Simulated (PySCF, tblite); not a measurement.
# AsBrFH₃, a complex of two parts as drawn: NMR shifts, interaction energy, infrared bands, spin-spin couplings, core binding energies and electronic excitations, part 2 of 3

tblite 0.8.0 and PySCF 2.14.0. Atoms count from 0, parts from 1. The steps go on from the part before.

## (5) Coupled-cluster interaction energy: CCSD(T) and MP2

What the job is given:

```
{"job": {"kind": "intercc", "basis": "aug-cc-pVDZ", "basis_mid": "aug-cc-pVTZ", "basis_large": "aug-cc-pVQZ"}, "charge": 0, "multiplicity": 1, "parts": [{"atoms": "0-1", "charge": 0, "multiplicity": 1}, {"atoms": "2-5", "charge": 0, "multiplicity": 1}]}
Br     1.236400     0.194887    -0.271237
F     -0.469700    -0.247300     0.326423
As     3.588491     0.801999    -1.096764
H      4.759909    -0.053174    -0.679000
H      4.171100     2.149839    -0.746378
H      3.861498     0.829258    -2.581174
```

Level: CCSD(T)/aug-cc-pVDZ and MP2/aug-cc-pVTZ, aug-cc-pVQZ counterpoise interaction energy, frozen core, gas phase.

Log:

```text
part 1, own basis, geometry of the cluster
final grid: 24680 points
cycle   1  E = -2671.8253995099  dE = -1.169e+00  |g| = 4.102e-01  |ddm| = 2.121e+00
cycle   2  E = -2671.8470883264  dE = -2.169e-02  |g| = 2.963e-01  |ddm| = 6.309e-01
cycle   3  E = -2671.8591881481  dE = -1.210e-02  |g| = 4.381e-02  |ddm| = 2.593e-01
cycle   4  E = -2671.8595605616  dE = -3.724e-04  |g| = 1.199e-02  |ddm| = 4.894e-02
cycle   5  E = -2671.8595968726  dE = -3.631e-05  |g| = 2.510e-03  |ddm| = 1.504e-02
cycle   6  E = -2671.8595992128  dE = -2.340e-06  |g| = 7.796e-04  |ddm| = 4.059e-03
cycle   7  E = -2671.8595995700  dE = -3.572e-07  |g| = 2.922e-04  |ddm| = 1.888e-03
cycle   8  E = -2671.8595996279  dE = -5.790e-08  |g| = 6.741e-05  |ddm| = 8.022e-04
cycle   9  E = -2671.8595996317  dE = -3.774e-09  |g| = 1.743e-05  |ddm| = 2.103e-04
cycle  10  E = -2671.8595996319  dE = -1.523e-10  |g| = 2.225e-06  |ddm| = 3.881e-05
converged SCF energy = -2671.8595996319

part 2, own basis, geometry of the cluster
final grid: 29192 points
cycle   1  E = -2235.9579037840  dE = -9.699e-01  |g| = 1.795e-01  |ddm| = 3.462e+00
cycle   2  E = -2235.9715346562  dE = -1.363e-02  |g| = 6.184e-02  |ddm| = 3.581e-01
cycle   3  E = -2235.9728706891  dE = -1.336e-03  |g| = 2.216e-02  |ddm| = 1.257e-01
cycle   4  E = -2235.9731225245  dE = -2.518e-04  |g| = 4.747e-03  |ddm| = 5.231e-02
cycle   5  E = -2235.9731383246  dE = -1.580e-05  |g| = 1.268e-03  |ddm| = 1.253e-02
cycle   6  E = -2235.9731397461  dE = -1.421e-06  |g| = 2.052e-04  |ddm| = 4.950e-03
cycle   7  E = -2235.9731397826  dE = -3.646e-08  |g| = 2.659e-05  |ddm| = 9.467e-04
cycle   8  E = -2235.9731397830  dE = -4.529e-10  |g| = 4.564e-06  |ddm| = 1.084e-04
converged SCF energy = -2235.9731397830

part 1, own basis, relaxed alone
final grid: 24680 points
cycle   1  E = -2671.8397699086  dE = -1.039e+00  |g| = 3.902e-01  |ddm| = 2.180e+00
cycle   2  E = -2671.8618469878  dE = -2.208e-02  |g| = 2.289e-01  |ddm| = 5.399e-01
cycle   3  E = -2671.8687106362  dE = -6.864e-03  |g| = 4.530e-02  |ddm| = 2.042e-01
cycle   4  E = -2671.8690643738  dE = -3.537e-04  |g| = 1.062e-02  |ddm| = 4.781e-02
cycle   5  E = -2671.8690961134  dE = -3.174e-05  |g| = 2.450e-03  |ddm| = 1.295e-02
cycle   6  E = -2671.8690977072  dE = -1.594e-06  |g| = 4.040e-04  |ddm| = 2.942e-03
cycle   7  E = -2671.8690977984  dE = -9.117e-08  |g| = 9.343e-05  |ddm| = 8.178e-04
cycle   8  E = -2671.8690978039  dE = -5.502e-09  |g| = 3.820e-05  |ddm| = 2.145e-04
cycle   9  E = -2671.8690978046  dE = -7.840e-10  |g| = 1.166e-05  |ddm| = 7.691e-05
converged SCF energy = -2671.8690978046

part 2, own basis, relaxed alone
final grid: 29192 points
cycle   1  E = -2235.9593460587  dE = -9.884e-01  |g| = 1.726e-01  |ddm| = 3.530e+00
cycle   2  E = -2235.9719492871  dE = -1.260e-02  |g| = 6.227e-02  |ddm| = 3.459e-01
cycle   3  E = -2235.9732764091  dE = -1.327e-03  |g| = 2.231e-02  |ddm| = 1.266e-01
cycle   4  E = -2235.9735480071  dE = -2.716e-04  |g| = 4.664e-03  |ddm| = 5.337e-02
cycle   5  E = -2235.9735649410  dE = -1.693e-05  |g| = 1.333e-03  |ddm| = 1.306e-02
cycle   6  E = -2235.9735665153  dE = -1.574e-06  |g| = 2.077e-04  |ddm| = 5.225e-03
cycle   7  E = -2235.9735665488  dE = -3.345e-08  |g| = 2.958e-05  |ddm| = 8.816e-04
cycle   8  E = -2235.9735665493  dE = -4.902e-10  |g| = 4.440e-06  |ddm| = 1.092e-04
converged SCF energy = -2235.9735665493

cluster
final grid: 7848 points
cycle   1  E = -4907.8244760926  dE = -5.839e-02  |g| = 1.061e-01  |ddm| = 1.134e+00
cycle   2  E = -4907.8352646061  dE = -1.079e-02  |g| = 5.163e-02  |ddm| = 3.966e-01
cycle   3  E = -4907.8384400638  dE = -3.175e-03  |g| = 2.000e-02  |ddm| = 2.357e-01
cycle   4  E = -4907.8388730871  dE = -4.330e-04  |g| = 7.104e-03  |ddm| = 1.011e-01
cycle   5  E = -4907.8389050314  dE = -3.194e-05  |g| = 2.964e-03  |ddm| = 2.258e-02
cycle   6  E = -4907.8389082989  dE = -3.268e-06  |g| = 1.083e-03  |ddm| = 7.683e-03
cycle   7  E = -4907.8389087904  dE = -4.915e-07  |g| = 3.154e-04  |ddm| = 2.971e-03
cycle   8  E = -4907.8389088426  dE = -5.216e-08  |g| = 9.327e-05  |ddm| = 9.487e-04
cycle   9  E = -4907.8389088463  dE = -3.697e-09  |g| = 2.003e-05  |ddm| = 2.657e-04
cycle  10  E = -4907.8389088465  dE = -2.265e-10  |g| = 3.818e-06  |ddm| = 9.323e-05
converged SCF energy = -4907.8389088465

part 1 in the basis of the cluster
final grid: 7848 points
cycle   1  E = -2671.8597852604  dE = -1.856e-04  |g| = 2.385e-03  |ddm| = 3.918e-01
cycle   2  E = -2671.8597872662  dE = -2.006e-06  |g| = 3.628e-04  |ddm| = 3.441e-02
cycle   3  E = -2671.8597873150  dE = -4.873e-08  |g| = 1.409e-04  |ddm| = 4.901e-03
cycle   4  E = -2671.8597873175  dE = -2.508e-09  |g| = 3.465e-05  |ddm| = 4.118e-04
cycle   5  E = -2671.8597873177  dE = -2.465e-10  |g| = 1.205e-05  |ddm| = 1.191e-04
converged SCF energy = -2671.8597873177

part 2 in the basis of the cluster
final grid: 7848 points
cycle   1  E = -2235.9731744332  dE = -3.394e-05  |g| = 1.118e-03  |ddm| = 3.561e-01
cycle   2  E = -2235.9731747672  dE = -3.339e-07  |g| = 1.844e-04  |ddm| = 3.093e-02
cycle   3  E = -2235.9731747742  dE = -6.990e-09  |g| = 7.406e-05  |ddm| = 3.715e-03
cycle   4  E = -2235.9731747747  dE = -5.275e-10  |g| = 5.111e-06  |ddm| = 3.316e-04
converged SCF energy = -2235.9731747747

Interaction energy (kcal/mol)
  counterpoise      -14.952
  uncorrected       -17.841
  dispersion part     0.000
  deformation         3.841
  binding           -11.111

Decomposition of the uncorrected value (kcal/mol)
  electrostatic     -55.342
  Pauli              97.166
  orbital           -45.695
  dispersion          0.000
  correlation       -13.970

Charge of each part in the cluster: -0.147 0.147
part 1, own basis, geometry of the cluster
final grid: 24680 points
cycle   1  E = -2671.8341300495  dE = -1.181e+00  |g| = 4.426e-01  |ddm| = 6.691e+00
cycle   2  E = -2671.8566708922  dE = -2.254e-02  |g| = 3.209e-01  |ddm| = 1.035e+00
cycle   3  E = -2671.8697836259  dE = -1.311e-02  |g| = 4.511e-02  |ddm| = 4.567e-01
cycle   4  E = -2671.8701654096  dE = -3.818e-04  |g| = 1.418e-02  |ddm| = 5.972e-02
cycle   5  E = -2671.8702065547  dE = -4.115e-05  |g| = 3.277e-03  |ddm| = 2.592e-02
cycle   6  E = -2671.8702096811  dE = -3.126e-06  |g| = 8.332e-04  |ddm| = 5.813e-03
cycle   7  E = -2671.8702100497  dE = -3.686e-07  |g| = 3.245e-04  |ddm| = 1.882e-03
cycle   8  E = -2671.8702101172  dE = -6.750e-08  |g| = 9.903e-05  |ddm| = 8.917e-04
cycle   9  E = -2671.8702101250  dE = -7.713e-09  |g| = 2.241e-05  |ddm| = 3.291e-04
cycle  10  E = -2671.8702101252  dE = -2.856e-10  |g| = 3.217e-06  |ddm| = 6.163e-05
converged SCF energy = -2671.8702101252

part 2, own basis, geometry of the cluster
final grid: 29192 points
cycle   1  E = -2235.9609902099  dE = -9.766e-01  |g| = 2.029e-01  |ddm| = 7.808e+00
cycle   2  E = -2235.9749378621  dE = -1.395e-02  |g| = 8.531e-02  |ddm| = 5.560e-01
cycle   3  E = -2235.9763846477  dE = -1.447e-03  |g| = 2.697e-02  |ddm| = 2.382e-01
cycle   4  E = -2235.9767284799  dE = -3.438e-04  |g| = 6.006e-03  |ddm| = 7.195e-02
cycle   5  E = -2235.9767518830  dE = -2.340e-05  |g| = 1.557e-03  |ddm| = 2.591e-02
cycle   6  E = -2235.9767540114  dE = -2.128e-06  |g| = 2.646e-04  |ddm| = 7.008e-03
cycle   7  E = -2235.9767540726  dE = -6.124e-08  |g| = 3.396e-05  |ddm| = 1.277e-03
cycle   8  E = -2235.9767540733  dE = -6.989e-10  |g| = 5.873e-06  |ddm| = 1.588e-04
converged SCF energy = -2235.9767540733

part 1, own basis, relaxed alone
final grid: 24680 points
cycle   1  E = -2671.8489949634  dE = -1.051e+00  |g| = 4.232e-01  |ddm| = 6.770e+00
cycle   2  E = -2671.8719710248  dE = -2.298e-02  |g| = 2.554e-01  |ddm| = 9.472e-01
cycle   3  E = -2671.8796478870  dE = -7.677e-03  |g| = 4.525e-02  |ddm| = 4.176e-01
cycle   4  E = -2671.8799958479  dE = -3.480e-04  |g| = 1.213e-02  |ddm| = 5.090e-02
cycle   5  E = -2671.8800310410  dE = -3.519e-05  |g| = 3.329e-03  |ddm| = 2.147e-02
cycle   6  E = -2671.8800334513  dE = -2.410e-06  |g| = 5.130e-04  |ddm| = 5.049e-03
cycle   7  E = -2671.8800335833  dE = -1.321e-07  |g| = 1.314e-04  |ddm| = 1.176e-03
cycle   8  E = -2671.8800335939  dE = -1.056e-08  |g| = 5.445e-05  |ddm| = 3.354e-04
cycle   9  E = -2671.8800335955  dE = -1.648e-09  |g| = 1.576e-05  |ddm| = 1.317e-04
cycle  10  E = -2671.8800335957  dE = -1.846e-10  |g| = 2.938e-06  |ddm| = 5.287e-05
converged SCF energy = -2671.8800335957

part 2, own basis, relaxed alone
final grid: 29192 points
cycle   1  E = -2235.9624147786  dE = -9.948e-01  |g| = 1.949e-01  |ddm| = 7.682e+00
cycle   2  E = -2235.9753010240  dE = -1.289e-02  |g| = 8.484e-02  |ddm| = 4.828e-01
cycle   3  E = -2235.9767293858  dE = -1.428e-03  |g| = 2.660e-02  |ddm| = 2.187e-01
cycle   4  E = -2235.9770916255  dE = -3.622e-04  |g| = 5.820e-03  |ddm| = 7.317e-02
cycle   5  E = -2235.9771158124  dE = -2.419e-05  |g| = 1.642e-03  |ddm| = 2.495e-02
cycle   6  E = -2235.9771181821  dE = -2.370e-06  |g| = 2.701e-04  |ddm| = 7.334e-03
cycle   7  E = -2235.9771182405  dE = -5.839e-08  |g| = 3.815e-05  |ddm| = 1.332e-03
cycle   8  E = -2235.9771182413  dE = -7.763e-10  |g| = 5.795e-06  |ddm| = 1.736e-04
converged SCF energy = -2235.9771182413

cluster
final grid: 7848 points
cycle   1  E = -4907.8386688450  dE = -5.806e-02  |g| = 1.079e-01  |ddm| = 1.075e+00
cycle   2  E = -4907.8494468544  dE = -1.078e-02  |g| = 5.299e-02  |ddm| = 3.439e-01
cycle   3  E = -4907.8524870444  dE = -3.040e-03  |g| = 2.262e-02  |ddm| = 2.013e-01
cycle   4  E = -4907.8530560968  dE = -5.691e-04  |g| = 7.816e-03  |ddm| = 1.080e-01
cycle   5  E = -4907.8530919647  dE = -3.587e-05  |g| = 3.398e-03  |ddm| = 2.622e-02
cycle   6  E = -4907.8530960195  dE = -4.055e-06  |g| = 1.139e-03  |ddm| = 6.989e-03
cycle   7  E = -4907.8530966004  dE = -5.810e-07  |g| = 3.089e-04  |ddm| = 2.899e-03
cycle   8  E = -4907.8530966529  dE = -5.251e-08  |g| = 1.138e-04  |ddm| = 9.875e-04
cycle   9  E = -4907.8530966571  dE = -4.185e-09  |g| = 2.613e-05  |ddm| = 3.396e-04
cycle  10  E = -4907.8530966574  dE = -3.001e-10  |g| = 5.728e-06  |ddm| = 8.362e-05
converged SCF energy = -4907.8530966574

part 1 in the basis of the cluster
final grid: 7848 points
cycle   1  E = -2671.8702620409  dE = -5.131e-05  |g| = 1.093e-03  |ddm| = 3.542e-01
cycle   2  E = -2671.8702623822  dE = -3.414e-07  |g| = 1.147e-04  |ddm| = 2.980e-02
cycle   3  E = -2671.8702623873  dE = -5.012e-09  |g| = 2.560e-05  |ddm| = 3.444e-03
cycle   4  E = -2671.8702623874  dE = -1.082e-10  |g| = 7.655e-06  |ddm| = 1.592e-04
converged SCF energy = -2671.8702623874

part 2 in the basis of the cluster
final grid: 7848 points
cycle   1  E = -2235.9767680168  dE = -1.316e-05  |g| = 6.406e-04  |ddm| = 3.027e-01
cycle   2  E = -2235.9767680796  dE = -6.280e-08  |g| = 1.029e-04  |ddm| = 1.859e-02
cycle   3  E = -2235.9767680808  dE = -1.229e-09  |g| = 4.712e-05  |ddm| = 1.794e-03
cycle   4  E = -2235.9767680810  dE = -1.774e-10  |g| = 5.224e-06  |ddm| = 1.885e-04
converged SCF energy = -2235.9767680810

Interaction energy (kcal/mol)
  counterpoise      -16.406
  uncorrected       -19.115
  dispersion part     0.000
  deformation         4.201
  binding           -12.205

Decomposition of the uncorrected value (kcal/mol)
  electrostatic     -55.269
  Pauli              96.906
  orbital           -45.484
  dispersion          0.000
  correlation       -15.267

Charge of each part in the cluster: -0.146 0.146
part 1 in the basis of the cluster: E(HF) = -2671.760075203  E2 = -0.359390365  E(CCSD corr) = -0.370481912  (T) = -0.011367392
part 2 in the basis of the cluster: E(HF) = -2235.899883251  E2 = -0.153859082  E(CCSD corr) = -0.180680269  (T) = -0.005237495
cluster: E(HF) = -4907.665098340  E2 = -0.526067532  E(CCSD corr) = -0.555328497  (T) = -0.018905995

Counterpoise interaction energy (kcal/mol)
  hf_small                  -3.225
  mp2_small                -11.269
  ccsd_small                -5.840
  ccsdt_small               -7.284
  hf_large                  -3.807
  mp2_large                -16.406
  hf_middle                 -3.732
  mp2_middle               -14.952
  scs_mp2_large            -12.215
  mp2_limit                -17.412
  ccsdt_less_mp2             3.985
  ccsdt_limit_estimate     -13.427
  bsse_mp2_large             2.709
```

Wall time 4 min (1 thread of Intel Xeon 6975P-C, shared host); peak memory 2.1 GiB.

Contacts at this geometry (a selection, picked against the atoms' radii; other short pairs can be missing):

| atoms | distance (Å) | kind (by distance and angle) | angle (°) |
| --- | --- | --- | --- |
| Br0···As2 | 2.57 | bonding distance | – |

Differences are taken before rounding.

| method | interaction energy (kcal/mol) | from CCSD(T), limit estimate (kcal/mol) |
| --- | --- | --- |
| HF/aug-cc-pVDZ | -3.23 | +10.20 |
| MP2/aug-cc-pVDZ | -11.27 | +2.16 |
| CCSD/aug-cc-pVDZ | -5.84 | +7.59 |
| CCSD(T)/aug-cc-pVDZ | -7.28 | +6.14 |
| HF/aug-cc-pVQZ | -3.81 | +9.62 |
| MP2/aug-cc-pVQZ | -16.41 | -2.98 |
| SCS-MP2/aug-cc-pVQZ | -12.22 | +1.21 |
| MP2, extrapolated | -17.41 | -3.99 |
| CCSD(T), limit estimate | -13.43 | 0 |

These energies keep the parts at their geometry in the cluster; deforming them to it costs 4.20 kcal/mol (MP2).

At this geometry Br0 and As2 of different parts are bonded (2.57 Å), so this energy is that of a chemical bond rather than of a weak contact.

## (6) Infrared spectrum: PBE0-D3(BJ)/def2-TZVPD

What the job is given:

```
{"job": {"kind": "irdft", "xc": "PBE0", "basis": "def2-TZVPD", "disp": "d3bj", "grid": 3}, "charge": 0, "multiplicity": 1, "parts": [{"atoms": "0-1", "charge": 0, "multiplicity": 1}, {"atoms": "2-5", "charge": 0, "multiplicity": 1}]}
Br     1.236400     0.194887    -0.271237
F     -0.469700    -0.247300     0.326423
As     3.588491     0.801999    -1.096764
H      4.759909    -0.053174    -0.679000
H      4.171100     2.149839    -0.746378
H      3.861498     0.829258    -2.581174
```

With the program's defaults for keys left out, this is: PBE0-D3(BJ)/def2-TZVPD harmonic vibrations by differences of gradients, gas phase.

Log:

```text
coarse grid: 27384 points
cycle   1  E = -4910.8707213738  dE = -1.638e+00  |g| = 8.544e-01  |ddm| = 2.364e+00
cycle   2  E = -4909.0775903026  dE =  1.793e+00  |g| = 3.196e+00  |ddm| = 2.153e+00
cycle   3  E = -4910.9912113266  dE = -1.914e+00  |g| = 2.951e-01  |ddm| = 1.651e+00
cycle   4  E = -4910.9920131247  dE = -8.018e-04  |g| = 1.836e-01  |ddm| = 2.206e-01
cycle   5  E = -4910.9973155377  dE = -5.302e-03  |g| = 3.888e-02  |ddm| = 8.447e-02
cycle   6  E = -4910.9976807973  dE = -3.653e-04  |g| = 1.173e-02  |ddm| = 4.413e-02
cycle   7  E = -4910.9977061205  dE = -2.532e-05  |g| = 2.024e-03  |ddm| = 1.132e-02
cycle   8  E = -4910.9977068272  dE = -7.067e-07  |g| = 3.261e-04  |ddm| = 1.678e-03
final grid: 84536 points
cycle   9  E = -4910.9976729232  dE = -7.920e-08  |g| = 5.487e-04  |ddm| = 1.506e-03
cycle  10  E = -4910.9976727375  dE =  1.857e-07  |g| = 1.137e-03  |ddm| = 1.228e-03
cycle  11  E = -4910.9976729778  dE = -2.403e-07  |g| = 1.270e-04  |ddm| = 8.264e-04
cycle  12  E = -4910.9976729801  dE = -2.348e-09  |g| = 1.034e-05  |ddm| = 8.698e-05
cycle  13  E = -4910.9976729802  dE = -2.274e-11  |g| = 5.176e-06  |ddm| = 1.184e-05
converged SCF energy = -4910.9976729802

mode    cm-1     km/mol
  1     126.6      0.27
  2     128.6      0.25
  3     146.1     19.84
  4     340.9      0.01
  5     343.0      0.02
  6     512.5    357.41
  7     891.6    158.83
  8    1002.5      6.98
  9    1002.7      6.88
 10    2262.6     92.44
 11    2287.7     29.45
 12    2288.5     29.43
```

It took 6.6 min on 1 thread of Intel Xeon 6975P-C, shared host; peak memory 0.83 GiB.

The strongest bands and the atoms that carry them:

| cm⁻¹ | km/mol | atoms |
| --- | --- | --- |
| 146 | 19.8 | As2 52 %, Br0 41 % |
| 512 | 357.4 | F1 84 %, Br0 14 % |
| 892 | 158.8 | H5 32 %, H3 32 %, H4 32 % |
| 2263 | 92.4 | H4 35 %, H5 33 %, H3 31 % |
| 2288 | 29.4 | H4 52 %, H5 46 % |
| 2288 | 29.4 | H3 67 %, H5 19 %, H4 12 % |

Strongest bands of the parts alone (cm⁻¹, km/mol): part 1: 703 (35); part 2: 2213 (70), 2229 (95), 2229 (94).

On forming the cluster at 298.15 K and 1 atm (harmonic, kcal/mol): zero-point energy +1.44, all enthalpy terms beyond the electronic energy +1.17, −TΔS +9.39.

## (7) Indirect couplings: B3LYP/pcSseg-1+pcJ-1

What the job is given:

```
{"job": {"kind": "j", "xc": "B3LYP", "basis": "pcJ-1"}, "charge": 0, "multiplicity": 1, "parts": [{"atoms": "0-1", "charge": 0, "multiplicity": 1}, {"atoms": "2-5", "charge": 0, "multiplicity": 1}]}
Br     1.236400     0.194887    -0.271237
F     -0.469700    -0.247300     0.326423
As     3.588491     0.801999    -1.096764
H      4.759909    -0.053174    -0.679000
H      4.171100     2.149839    -0.746378
H      3.861498     0.829258    -2.581174
```

Level: B3LYP/pcJ-1 As:pcSseg-1 Br:pcSseg-1 indirect spin-spin coupling, non-relativistic, gas phase.

Log:

```text
coarse grid: 27384 points
cycle   1  E = -4911.0349939862  dE = -1.877e+00  |g| = 1.285e+00  |ddm| = 2.309e+00
cycle   2  E = -4904.3318442706  dE =  6.703e+00  |g| = 5.368e+00  |ddm| = 6.299e+00
cycle   3  E = -4911.1520642593  dE = -6.820e+00  |g| = 5.495e-01  |ddm| = 6.160e+00
cycle   4  E = -4911.1472699517  dE =  4.794e-03  |g| = 4.564e-01  |ddm| = 8.689e-01
cycle   5  E = -4911.1823966595  dE = -3.513e-02  |g| = 8.638e-02  |ddm| = 2.873e-01
cycle   6  E = -4911.1844115835  dE = -2.015e-03  |g| = 2.222e-02  |ddm| = 1.501e-01
cycle   7  E = -4911.1845344067  dE = -1.228e-04  |g| = 6.347e-03  |ddm| = 3.202e-02
cycle   8  E = -4911.1845383116  dE = -3.905e-06  |g| = 8.854e-04  |ddm| = 3.771e-03
final grid: 53872 points
cycle   9  E = -4911.1845154388  dE =  5.708e-08  |g| = 1.255e-03  |ddm| = 2.390e-03
cycle  10  E = -4911.1845148921  dE =  5.467e-07  |g| = 2.315e-03  |ddm| = 2.778e-03
cycle  11  E = -4911.1845157386  dE = -8.465e-07  |g| = 3.269e-04  |ddm| = 1.589e-03
cycle  12  E = -4911.1845157673  dE = -2.871e-08  |g| = 7.971e-05  |ddm| = 5.056e-04
cycle  13  E = -4911.1845157682  dE = -8.276e-10  |g| = 7.371e-06  |ddm| = 5.327e-05
converged SCF energy = -4911.1845157682

Indirect spin-spin couplings (Hz)
  i      j    bonds     total        FC       PSO       DSO        SD
  1 F    3 H    3     16.327    16.469     0.908    -2.231     1.181
  1 F    4 H    3     16.468    16.613     0.905    -2.233     1.184
  1 F    5 H    3     16.255    16.395     0.910    -2.229     1.179
  3 H    4 H    2     -5.222    -3.860     1.048    -2.516     0.106
  3 H    5 H    2     -5.254    -3.893     1.048    -2.514     0.106
  4 H    5 H    2     -5.233    -3.870     1.048    -2.517     0.106

== part 1 alone, relaxed ==
coarse grid: 12632 points
cycle   1  E = -2673.6357412265  dE = -1.049e+00  |g| = 8.996e-01  |ddm| = 1.536e+00
cycle   2  E = -2673.4982466295  dE =  1.375e-01  |g| = 1.158e+00  |ddm| = 9.198e-01
cycle   3  E = -2673.6665741483  dE = -1.683e-01  |g| = 3.670e-01  |ddm| = 7.773e-01
cycle   4  E = -2673.6882310898  dE = -2.166e-02  |g| = 5.720e-02  |ddm| = 2.000e-01
cycle   5  E = -2673.6885273394  dE = -2.962e-04  |g| = 6.440e-03  |ddm| = 3.867e-02
cycle   6  E = -2673.6885319120  dE = -4.573e-06  |g| = 9.169e-04  |ddm| = 7.299e-03
final grid: 24680 points
cycle   7  E = -2673.6885073664  dE =  9.990e-08  |g| = 1.286e-03  |ddm| = 1.407e-03
cycle   8  E = -2673.6885067722  dE =  5.942e-07  |g| = 2.303e-03  |ddm| = 1.760e-03
cycle   9  E = -2673.6885075940  dE = -8.218e-07  |g| = 2.894e-04  |ddm| = 1.195e-03
cycle  10  E = -2673.6885076020  dE = -8.055e-09  |g| = 9.051e-06  |ddm| = 1.722e-04
cycle  11  E = -2673.6885076020  dE = -2.547e-11  |g| = 1.185e-06  |ddm| = 1.096e-05
converged SCF energy = -2673.6885076020

Indirect spin-spin couplings (Hz)
  i      j    bonds     total        FC       PSO       DSO        SD

== part 2 alone, relaxed ==
coarse grid: 14752 points
cycle   1  E = -2237.4647067313  dE = -9.811e-01  |g| = 7.075e-01  |ddm| = 1.504e+00
cycle   2  E = -2237.4685060666  dE = -3.799e-03  |g| = 5.010e-01  |ddm| = 2.925e-01
cycle   3  E = -2237.4809363060  dE = -1.243e-02  |g| = 8.150e-02  |ddm| = 2.278e-01
cycle   4  E = -2237.4814889815  dE = -5.527e-04  |g| = 1.415e-02  |ddm| = 8.951e-02
cycle   5  E = -2237.4815485371  dE = -5.956e-05  |g| = 9.993e-04  |ddm| = 2.426e-02
cycle   6  E = -2237.4815489231  dE = -3.860e-07  |g| = 1.677e-04  |ddm| = 1.308e-03
final grid: 29192 points
cycle   7  E = -2237.4815518497  dE = -7.852e-09  |g| = 1.516e-04  |ddm| = 6.288e-04
cycle   8  E = -2237.4815518506  dE = -9.463e-10  |g| = 1.745e-04  |ddm| = 3.320e-04
cycle   9  E = -2237.4815518536  dE = -3.003e-09  |g| = 1.257e-05  |ddm| = 1.408e-04
cycle  10  E = -2237.4815518537  dE = -6.457e-11  |g| = 1.018e-06  |ddm| = 1.699e-05
converged SCF energy = -2237.4815518537

Indirect spin-spin couplings (Hz)
  i      j    bonds     total        FC       PSO       DSO        SD
  1 H    2 H    2    -13.031   -12.441     0.854    -1.553     0.109
  1 H    3 H    2    -13.038   -12.448     0.854    -1.553     0.109
  2 H    3 H    2    -13.032   -12.442     0.854    -1.554     0.109
```

Run time: 13 s. Hardware: 1 thread of Intel Xeon 6975P-C, shared host; peak memory 0.92 GiB.

A choice of the couplings up to four bonds, sorted by the number of bonds, with means over like pairs; isotopes 19F, 1H:

| pair | bonds | J (Hz) | Fermi contact (Hz) |
| --- | --- | --- | --- |
| H3–H4 | 2 | -5.2 | -3.9 |
| F1–H3 | 3 | 16.3 | 16.5 |

The response was solved for the nuclei of F, H alone, so couplings that need other nuclei can be missing.

Quadrupole couplings from the field gradients of the same density:

| atom | isotope | eQq/h (MHz) | η |
| --- | --- | --- | --- |
| Br0 | 79Br | 947.9 | 0.00 |
| As2 | 75As | -126.2 | 0.00 |

What binding changes (parts relaxed alone, same level, their own basis):

| pair | alone (Hz) | in the cluster | change (Hz) |
| --- | --- | --- | --- |
| H3–H4 | -13.0 | -5.2 | +7.8 |
| H4–H5 | -13.0 | -5.2 | +7.8 |
| H3–H5 | -13.0 | -5.3 | +7.8 |

(Continued in part 3 of 3.)
